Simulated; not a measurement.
A nudged elastic band was laid between two geometries of Al2H6O (9 atoms, charge 0, multiplicity 1).

All numbers below come from RKS revPBE-D4/def2-SVP.

- movable images: 9
- climbing image: yes
- spring: 5.0 eV/Å²
- optimiser: quadratic models (default)
- start path: through a guess of the saddle point
- force threshold: 0.05 eV/Å
- iteration limit: 59
- end points: relaxed

Image 0:

```xyz
9
Properties=species:S:1:pos:R:3
Al 0.130 -0.251 0.206
H -0.903 0.744 0.911
H 1.551 0.167 -0.383
H -0.716 -1.207 -1.012
O 0.172 -1.923 1.087
Al -0.849 -2.792 -0.247
H 0.012 -3.830 -1.098
H -2.355 -3.020 0.235
H 0.187 -2.097 2.042
```

Image 10:

```xyz
9
Properties=species:S:1:pos:R:3
Al -0.078 -0.262 -0.305
H 0.394 0.044 2.123
H 1.430 0.150 -0.631
H -1.254 0.804 -0.129
O -0.480 -1.941 -0.285
Al -0.897 -3.607 -0.347
H -0.824 -4.447 1.011
H -1.337 -4.239 -1.747
H 0.274 -0.711 2.051
```

Q: Which bonds break or form, and what moves?

A: Bonds broken: Al1–H2, Al1–Al6, O5–H9. Bonds formed: H2–H9. Al2H6O becomes Al2H4O + H2.

Q: Give the energies along the band, and the barrier.

A: It converged. The highest image is number 4 of 0 to 10, 1.46 eV above the first end and 1.00 eV above the last; the last end lies 0.46 eV above the first. Beside the main top the profile has a ripple of under 15 meV (maxima at images 4, 7), which may be a very shallow well or noise. A vibrational analysis at the climbing image gives 2 clearly imaginary modes (1018i, 166i cm⁻¹): a point of higher order, so a lower path passes nearby. The orbitals stay closed-shell, which can raise the energy where a bond breaks towards radicals; this wasn't checked here.

```csv
image,path coordinate (Å),energy (eV),Al1–H2 (Å),Al1–Al6 (Å),O5–H9 (Å)
0,0.00,0.00,1.60,2.76,0.97
1,1.18,0.21,1.60,2.80,0.97
2,2.36,0.93,1.62,3.32,0.98
3,3.55,1.10,1.63,3.68,0.98
4,4.71,1.46,1.77,3.62,1.19
5,5.67,0.56,2.32,3.45,2.26
6,6.62,0.50,2.48,3.44,2.74
7,7.58,0.52,2.42,3.45,2.92
8,8.54,0.50,2.40,3.44,3.00
9,9.51,0.47,2.42,3.44,2.97
10,10.47,0.46,2.49,3.44,2.75
```

Q: What is the geometry of the highest image?

A: 
```xyz
9
Properties=species:S:1:pos:R:3
Al 0.140 -0.019 -0.027
H -0.139 -0.189 1.708
H 1.686 0.208 -0.359
H -1.043 0.792 -0.733
O -0.305 -1.859 0.270
Al -0.796 -3.514 -0.047
H 0.352 -4.613 -0.142
H -2.355 -3.805 -0.201
H -0.312 -1.211 1.272
```

Time of the run: 8.5 min on 1 thread of AMD EPYC 7R43 64-Core Processor (Zen 3) (shared host), peak memory 0.16 GiB.
